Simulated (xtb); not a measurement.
C2H4N, charge -1, singlet, geometry from GFN2-xTB. Base run: GFN2-xTB run with xtb 6.7.1.

Geometry (Å):
```xyz
7

C     -0.1608    -0.4312     0.8250
N     -0.0469     0.8461     0.0382
C     -0.0612    -0.4316    -0.6596
H      0.8986     1.2619     0.0039
H     -0.9634    -0.5933    -1.2666
H      0.8778    -0.7104     1.2443
H      0.8474    -0.7038    -1.2415
```
Charge -1, spin multiplicity 1.
All else is at xtb's defaults.
Base energy -9.29061 Eh.

Variants of this job, named by their change:

```
change                         ΔE vs base (eV)  SCF cycles
-----------------------------  ---------------  ----------
base                                      0.00          10
charge = -1; multiplicity = 5            18.43          10
charge = 0; multiplicity = 2              5.65          11
charge = -1; multiplicity = 3             7.15          10
charge = 1; multiplicity = 1             19.68          16
charge = -2; multiplicity = 2             9.57          10
charge = 0; multiplicity = 4             14.39          11
```

All states are at the same geometry, so the differences are vertical. In GFN-xTB differences between charges lack an empirical shift and aren't ionisation energies, and spin states lack spin polarisation.
